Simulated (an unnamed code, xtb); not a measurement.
Species: silicon monoxide, SiO (charge 0, singlet). SMILES: [Si-]#[O+]

Atoms: Si1, O2. Bonds: Si1-O2.

Optimised bond lengths (Å) and angles (degrees) at several levels: GFN-FF with xtb; GFN1-xTB with xtb; HF/def2-TZVP with the unnamed code; r2SCAN/def2-TZVP with the unnamed code; MP2/def2-TZVP with the unnamed code.

| coordinate | GFN-FF | GFN1-xTB | HF/def2-TZVP | r2SCAN/def2-TZVP | MP2/def2-TZVP |
|---|---|---|---|---|---|
| Si1-O2 | 1.506 | 1.514 | 1.479 | 1.515 | 1.530 |
